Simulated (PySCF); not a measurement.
Structure problem from calculated spectra and properties.

Elements present: C, H and N. Monoisotopic mass: 83.0483 u.

* 1H NMR: chemical shifts (computed TMS as zero) by class: 7.83 (2 H), 3.82 (3 H) ppm [GIAO PBE0/pcSseg-1]
* Rotational structure: rotational constants A, B, C: 9.737, 3.713, 2.734 GHz [GFN2-xTB]
* NMR, other nuclei: isotropic shieldings of nuclei other than C and H, by class: -103 (2 N), 81 (1 N) ppm [GIAO PBE0/pcSseg-1]
* Dipole: 6.31 D [PBE0/pcSseg-1]
* 13C NMR: chemical shifts (computed TMS as zero) by class: 146.2 (2 C), 31.0 (1 C) ppm [GIAO PBE0/pcSseg-1]
* Couplings: largest of the computed one-bond spin–spin couplings (means over like bonds): 13C–1H +214.8 (×2), 13C–1H +144.0 (×3), 15N–15N -21.2, 15N–13C -13.4 (×2), 15N–13C -13.1, 15N–13C +4.8 (×2) Hz [B3LYP/pcJ-1, spin–dipole term left out for some pairs]

The electronic properties come from PySCF, for the isolated species, density fitting. Levels stand in brackets. Geometry: GFN2-xTB; no solvent, vibrations or thermal averaging. Each NMR value is the plain mean over a class of atoms that symmetry, rotation or inversion makes alike.

**Question.** Which formula fits the mass and the elements?

**Answer.** C3H5N3 (calculated 83.0483). No other formula that holds each of these elements comes within 0.0003 u with a fitting electron parity and a possible valence count.

**Question.** Give a SMILES that accounts for the data.

**Answer.** Numbering: `[CH3:1][n:2]1[cH:3][n:4][n:5][cH:6]1`. Its formula, C3H5N3, gives 3 degrees of unsaturation: 1 ring and 2 π bonds in the structure found (Kekulé form). 3 carbons fall into 2 classes; from least to most shielded: aromatic CH next to a ring nitrogen [C3/C6] (146.2 ppm, 2 C), N-methyl carbon [C1] (31.0 ppm). Hydrogen classes from least to most shielded: 2 H on 2 like atoms (aromatic CH next to a ring nitrogen), C3/C6 (7.83 ppm), 3 H on an N-methyl carbon, C1 (3.82 ppm). The other shieldings belong to: -103 ppm, pyridine-type nitrogen [N4/N5]; 81 ppm, pyrrole-type nitrogen [N2]. The couplings run between: +214.8 Hz, aromatic CH next to a ring nitrogen [C3] and its hydrogen (with 1 like pair); +144.0 Hz, N-methyl carbon [C1] and its hydrogen (with 2 like pairs); -21.2 Hz, pyridine-type nitrogen [N4] and pyridine-type nitrogen [N5]; -13.4 Hz, pyrrole-type nitrogen [N2] and aromatic CH next to a ring nitrogen [C3] (with 1 like pair); -13.1 Hz, pyrrole-type nitrogen [N2] and N-methyl carbon [C1]; +4.8 Hz, pyridine-type nitrogen [N4] and aromatic CH next to a ring nitrogen [C3] (with 1 like pair). The optimised geometry has point group Cs and is an asymmetric top. Structure: `Cn1cnnc1`. Computed isomers that give other values at the same levels: `Cn1nccn1` (13C chemical shifts (computed TMS as zero) by class: 138.4 (2 C), 41.6 (1 C) ppm); `Cc1cnn[nH]1` (13C chemical shifts (computed TMS as zero) by class: 137.9 (1 C), 135.1 (1 C), 10.1 (1 C) ppm). The assignments are read from this structure; whether some other isomer fits the data as well wasn't checked.

Wall time of the runs with 11 atoms in the input: PBE0/pcSseg-1 NMR shielding (3 runs), 9.7 to 9.9 s each; B3LYP/pcJ-1 indirect spin-spin coupling, 31 s. They ran on one thread of AMD EPYC 9R14 or Arm Neoverse V1 (where recorded). Each time covers all that its run computed. Some hosts were shared, so the times are rough.
